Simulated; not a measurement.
Diatomic Li2, closed-shell singlet (the spin of the measured ground state).

```json
[
 {"level": "SVWN5/def2-TZVPP", "bond energy D_e (kJ/mol)": "97.9", "minus measured": "-4.0"},
 {"level": "r2SCAN/def2-TZVPP", "bond energy D_e (kJ/mol)": "75.5", "minus measured": "-26.4"},
 {"level": "B97M-V/def2-TZVPP", "bond energy D_e (kJ/mol)": "88.6", "minus measured": "-13.3"},
 {"level": "B3LYP/def2-TZVPP", "bond energy D_e (kJ/mol)": "85.6", "minus measured": "-16.3"},
 {"level": "PBE0/def2-TZVPP", "bond energy D_e (kJ/mol)": "79.7", "minus measured": "-22.2"},
 {"level": "BHLYP/def2-TZVPP", "bond energy D_e (kJ/mol)": "83.7", "minus measured": "-18.2"},
 {"level": "CAM-B3LYP/def2-TZVPP", "bond energy D_e (kJ/mol)": "86.5", "minus measured": "-15.4"},
 {"level": "wB97X-V/def2-TZVPP", "bond energy D_e (kJ/mol)": "85.5", "minus measured": "-16.4"},
 {"level": "wB97M-V/def2-TZVPP", "bond energy D_e (kJ/mol)": "98.6", "minus measured": "-3.3"},
 {"level": "B2PLYP/def2-TZVPP", "bond energy D_e (kJ/mol)": "84.1", "minus measured": "-17.8"},
 {"level": "CCSD/aug-cc-pVTZ", "bond energy D_e (kJ/mol)": "99.6", "minus measured": "-2.4"},
 {"level": "CCSD/def2-TZVPP", "bond energy D_e (kJ/mol)": "92.7", "minus measured": "-9.2"},
 {"level": "CCSD/aug-cc-pVQZ", "bond energy D_e (kJ/mol)": "100.5", "minus measured": "-1.4"},
 {"level": "CCSD/def2-QZVPP", "bond energy D_e (kJ/mol)": "99.8", "minus measured": "-2.2"},
 {"level": "CCSD/aug-cc-pV5Z", "bond energy D_e (kJ/mol)": "100.6", "minus measured": "-1.3"},
 {"level": "CCSD(T)/aug-cc-pVTZ", "bond energy D_e (kJ/mol)": "99.6", "minus measured": "-2.4"},
 {"level": "CCSD(T)/aug-cc-pVQZ", "bond energy D_e (kJ/mol)": "100.5", "minus measured": "-1.4"},
 {"level": "CCSD(T)/def2-QZVPP", "bond energy D_e (kJ/mol)": "100.8", "minus measured": "-1.1"},
 {"level": "CCSD(T)/aug-cc-pV5Z", "bond energy D_e (kJ/mol)": "100.6", "minus measured": "-1.3"},
 {"level": "CCSD(T)/CBS(aug-cc-pVQZ, aug-cc-pV5Z)", "bond energy D_e (kJ/mol)": "100.8", "minus measured": "-1.2"}
]
```

Measured: 101.9 kJ/mol (measured D0 [from 0 K enthalpies of formation in NIST CCCBDB] plus the zero-point energy at CCSD(T)/CBS(aug-cc-pVQZ, aug-cc-pV5Z); spin–orbit terms not removed).

The rows run from 75.5 (r2SCAN/def2-TZVPP) to 100.8 kJ/mol (CCSD(T)/def2-QZVPP). From aug-cc-pVTZ to aug-cc-pV5Z CCSD(T) changes by 1.1. The 10 functionals in def2-TZVPP without D3 or D4 span 23.1, from r2SCAN to wB97M-V.

D_e counts from the fitted minimum to each atom's lowest state at the same level, without counterpoise. The singlet is restricted.

Correlated levels freeze the inner cores; with def2 sets outer-core shells near the valence are correlated too. CBS(a, b) extrapolates the correlation energy as X⁻³ and adds the Hartree–Fock energy of set b.

Doubts at one or more of the structures used: a restricted determinant that unrestricted orbitals would lower (CCSD/aug-cc-pVTZ, CCSD/def2-TZVPP, CCSD/aug-cc-pVQZ, CCSD/def2-QZVPP, CCSD/aug-cc-pV5Z, CCSD(T)/aug-cc-pVTZ, CCSD(T)/aug-cc-pVQZ, CCSD(T)/def2-QZVPP, CCSD(T)/aug-cc-pV5Z, CCSD(T)/CBS(aug-cc-pVQZ, aug-cc-pV5Z)).

Programs: an electronic-structure code with Gaussian orbitals. Each number belongs to the level named beside it.
